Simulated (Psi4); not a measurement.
# U-wB97X-V/aug-cc-pVDZ run of CH3BCl (SMILES C[B]Cl)

What is the vertical ionisation energy of CH3BCl at U-wB97X-V/aug-cc-pVDZ? 

The calculation is run with Psi4 1.11.

3 further runs of the same task are left out: 3 set aside as unsound or not needed.

## 1. The structure to begin with

CH3BCl: 6 atoms, total charge 0, spin state doublet. SMILES: `C[B]Cl`. The shape is that of a PBE0-D4/def2-TZVP optimisation.

Bond lengths: C1–B2 1.544 Å, B2–Cl3 1.727 Å, C1–H4 1.099 Å, C1–H5 1.095 Å, C1–H6 1.091 Å. Angles: C1–B2–Cl3 126.1°, B2–C1–H4 106.5°, B2–C1–H5 113.2°, B2–C1–H6 113.0°, H4–C1–H5 107.2°, H4–C1–H6 106.6°, H5–C1–H6 109.9°.

## 2. A single-point energy at U-wB97X-V/aug-cc-pVDZ

File input.json:

```json
{
 "schema_name": "qcschema_input",
 "schema_version": 1,
 "molecule": {
  "schema_name": "qcschema_molecule",
  "schema_version": 2,
  "symbols": ["C", "B", "Cl", "H", "H", "H"],
  "geometry": [-0.5478316, 0.61453894, -0.59035044, 0.36906351, -2.00216483, 0.31690707, 2.77374001, -2.56190171, 2.45248656, -2.02862099, 1.21263725, 0.738316, 0.93390265, 2.0575338, -0.54745366, -1.42107405, 0.5582251, -2.45739985],
  "molecular_charge": 0,
  "molecular_multiplicity": 2,
  "fix_symmetry": "c1"
 },
 "driver": "energy",
 "model": {
  "method": "wb97x-v",
  "basis": "aug-cc-pVDZ"
 },
 "keywords": {
  "reference": "uks",
  "puream": true,
  "e_convergence": 1e-09,
  "d_convergence": 1e-08,
  "scf_type": "pk",
  "dft_radial_points": 99,
  "dft_spherical_points": 590,
  "maxiter": 100
 }
}
```

Run with:

```console
psi4 --qcschema input.json -n 1 --memory 2200MB
```

stdout:

```text
[...]
  Running in c1 symmetry.
[...]
  Nuclear repulsion =   76.029351733043185
[...]
  Multiplicity = 2
[...]
  Nalpha       = 16
  Nbeta        = 15
[...]
    Number of basis functions: 100
[...]
   @UKS iter   1:  -524.69646244209184   -4.26187e-01   5.43272e-03 ADIIS/DIIS
[...]
   @UKS iter  14:  -524.85234721258757   -2.97860e-11   8.37072e-09 DIIS
[...]
   @S^2 Observed:                7.518106320E-01
[...]
    Orbital Energies [Eh]
    ---------------------
    Alpha Occupied:
       1A   -101.546036     2A    -10.280647     3A     -9.575725
       4A     -7.328219     5A     -7.323350     6A     -7.321886
       7A     -6.925253     8A     -0.985943     9A     -0.853700
      10A     -0.604485    11A     -0.539966    12A     -0.531308
      13A     -0.503545    14A     -0.459038    15A     -0.450716
      16A     -0.291921
    Alpha Virtual:
      17A      0.030269    18A      0.036124    19A      0.052394
      20A      0.054043    21A      0.056397    22A      0.080018
      23A      0.088839    24A      0.098852    25A      0.135204
[...]
  @UKS Final Energy:  -524.85234721258757
   => Energetics <=
    Nuclear Repulsion Energy =             76.0293517330431854
    One-Electron Energy =                -871.8292700239657051
    Two-Electron Energy =                 299.3195199610101440
    DFT Exchange-Correlation Energy =     -28.4988340456692555
    Empirical Dispersion Energy =           0.0000000000000000
    VV10 Nonlocal Energy =                  0.1268851629940502
    Total Energy =                       -524.8523472125875742
[...]
 Multipole Moments:
 ------------------------------------------------------------------------------------
     Multipole            Electronic (a.u.)      Nuclear  (a.u.)        Total (a.u.)
 ------------------------------------------------------------------------------------
 L = 1.  Multiply by 2.5417464519 to convert [e a0] to [Debye]
 Dipole X            :          3.3286997           -3.5303973           -0.2016976
 Dipole Y            :         -4.4647054            4.9722252            0.5075198
 Dipole Z            :          2.9583521           -3.1260542           -0.1677021
 Magnitude           :                                                    0.5712988
[...]
```

The result, in JSON:

```text
{
 "driver": "energy",
 "model": {
  "method": "wb97x-v",
  "basis": "aug-cc-pVDZ"
 },
 "success": true,
 "return_result": -524.8523472125876,
 "properties": {
  "calcinfo_nbasis": 100,
  "calcinfo_nmo": 100,
  "calcinfo_nalpha": 16,
  "calcinfo_nbeta": 15,
  "calcinfo_natom": 6,
  "nuclear_repulsion_energy": 76.02935173304319,
  "return_energy": -524.8523472125876,
  "scf_one_electron_energy": -871.8292700239657,
  "scf_two_electron_energy": 299.31951996101014,
  "scf_vv10_energy": 0.12688516299405023,
  "scf_xc_energy": -28.498834045669255,
  "scf_dipole_moment": [-0.20169759899930462, 0.5075198360586839, -0.16770207502394285],
  "scf_total_energy": -524.8523472125876,
  "scf_iterations": 14
 }
}
```

It took 86 s on 1 thread of Intel Xeon 6975P-C (Granite Rapids), shared host; peak memory 1.1 GiB.

## 3. The singlet cation at the same level

File ch3bcl.xyz:

```xyz
6
CH3BCl
C     -0.289900     0.325200    -0.312400
B      0.195300    -1.059500     0.167700
Cl     1.467800    -1.355700     1.297800
H     -1.073500     0.641700     0.390700
H      0.494200     1.088800    -0.289700
H     -0.752000     0.295400    -1.300400
```

File run.py:

```python
import numpy as np
from ase.calculators.psi4 import Psi4
from ase.io import read

atoms = read('ch3bcl.xyz')
calc = Psi4(atoms=atoms, method='wb97x-v', basis='aug-cc-pVDZ', memory='2200MB', num_threads=1, charge=1, multiplicity=1, label='psi4-calc')
calc.psi4.set_options({'puream': True, 'e_convergence': 1e-09, 'd_convergence': 1e-08, 'scf_type': 'pk', 'dft_radial_points': 99, 'dft_spherical_points': 590})
atoms.calc = calc

print(f'energy: {atoms.get_potential_energy():.6f} eV')
```

Run with:

```console
python run.py
```

psi4-calc.dat:

```text
[...]
  Running in c1 symmetry.
[...]
  Nuclear repulsion =   76.029351716677795
[...]
  Multiplicity = 1
[...]
  Nalpha       = 15
  Nbeta        = 15
[...]
    Number of basis functions: 100
[...]
   @RKS iter   1:  -524.41350354805093   -1.43228e-01   5.12956e-03 DIIS/ADIIS
[...]
   @RKS iter  12:  -524.55676155631807   -7.16227e-12   4.60391e-09 DIIS
[...]
    Orbital Energies [Eh]
    ---------------------
    Doubly Occupied:
       1A   -101.822336     2A    -10.522391     3A     -9.848192
       4A     -7.601924     5A     -7.594725     6A     -7.594410
       7A     -7.273771     8A     -1.245166     9A     -1.089640
      10A     -0.853280    11A     -0.767830    12A     -0.760031
      13A     -0.751519    14A     -0.702430    15A     -0.690697
[...]
  @RKS Final Energy:  -524.55676155631807
   => Energetics <=
    Nuclear Repulsion Energy =             76.0293517166777946
    One-Electron Energy =                -863.7562076520204073
    Two-Electron Energy =                 291.3818657718077247
    DFT Exchange-Correlation Energy =     -28.3359709676171683
    Empirical Dispersion Energy =           0.0000000000000000
    VV10 Nonlocal Energy =                  0.1241995748340493
    Total Energy =                       -524.5567615563180652
[...]
 Multipole Moments:
 ------------------------------------------------------------------------------------
     Multipole            Electronic (a.u.)      Nuclear  (a.u.)        Total (a.u.)
 ------------------------------------------------------------------------------------
 L = 1.  Multiply by 2.5417464519 to convert [e a0] to [Debye]
 Dipole X            :          2.5032414           -3.5303973           -1.0271560
 Dipole Y            :         -4.6961306            4.9722252            0.2760946
 Dipole Z            :          2.2715769           -3.1260542           -0.8544773
 Magnitude           :                                                    1.3643346
[...]
```

The script printed:

```text
energy: -14273.916530 eV
```

Run time: 67 s. Hardware: 1 thread of Intel Xeon 6975P-C (Granite Rapids), shared host; peak memory 1.1 GiB.

## 4. Outcome

At U-wB97X-V/aug-cc-pVDZ:

```
                                          quantity          value
                      doublet CH3BCl: total energy  -524.85235 Eh
                     doublet CH3BCl: dipole moment         1.45 D
doublet CH3BCl: HOMO energy (highest over α and β)       -7.94 eV
 doublet CH3BCl: LUMO energy (lowest over α and β)        0.17 eV
                              doublet CH3BCl: ⟨S²⟩          0.752
                      singlet cation: total energy  -524.55676 Eh
                       singlet cation: HOMO energy      -18.79 eV
                       singlet cation: LUMO energy       -8.00 eV
                     singlet cation: HOMO–LUMO gap       10.79 eV
vertical ionisation energy (to the singlet cation)       8.043 eV
```

In words: Removing an electron at fixed nuclei costs 8.04 eV (185 kcal/mol). Only the singlet of the ionised species was computed; a triplet could lie lower.
